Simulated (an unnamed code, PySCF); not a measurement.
Stretching the O2–H6 bond in CH4O (SMILES CO) (multiplicity 1 held, fragments rigid). Energies count from the point at 0.962 Å.
Geometry at that point (charge 0, multiplicity 1):
```xyz
6

C     -0.6298     0.1547     0.1504
O      0.6788    -0.2477    -0.2292
H     -0.7986     0.0500     1.2280
H     -1.3246    -0.5022    -0.3709
H     -0.8462     1.1881    -0.1429
H      1.3172     0.3169     0.2173
```

Restricted levels (R-, RO-) in cc, def2 and unpolarised 6-31G sets keep to the state of the molecule at rest. U- levels take the lowest unrestricted solution at each point, which mixes spins at long bonds. Active spaces are followed from a long bond inwards. Curves can end on different states.

Cores are frozen in the correlated methods. Rows in 6-31G* carry no dispersion term and start afresh at each structure (6-31G* with six Cartesian d functions).

Codes used: unnamed code (Gaussian basis) for Hartree–Fock, density functionals and correlated methods; PySCF for 6-31G* rows.

| level | energy at R = 3.079 Å (kcal/mol) |
|---|---|
| U-HF/cc-pVTZ | 77.93 |
| U-PBE/cc-pVTZ | 107.35 |
| U-r2SCAN/cc-pVTZ | 106.12 |
| R-B3LYP/6-31G* | 150.77 |
| R-B3LYP/cc-pVTZ | 153.73 |
| U-wB97X-V/cc-pVTZ | 109.36 |
| R-MP2/cc-pVTZ | ___ |
| U-MP2/cc-pVTZ | ___ |
| FIC-NEVPT4(SD) on CASSCF(4,3)/cc-pVTZ | 110.86 |

Question: What belongs in the gaps?

Answer: 
- R-MP2/cc-pVTZ, energy at R = 3.079 Å (kcal/mol): 134.17
- U-MP2/cc-pVTZ, energy at R = 3.079 Å (kcal/mol): 115.61

Doubts at one or more of the structures used: a spin-contaminated determinant (U-HF/cc-pVTZ, U-PBE/cc-pVTZ, U-r2SCAN/cc-pVTZ, U-wB97X-V/cc-pVTZ, U-MP2/cc-pVTZ); a restricted determinant that unrestricted orbitals would lower (R-B3LYP/6-31G*, R-B3LYP/cc-pVTZ, R-MP2/cc-pVTZ); active orbitals that take no part (FIC-NEVPT4(SD) on CASSCF(4,3)/cc-pVTZ).

The unnamed code is an electronic-structure program.
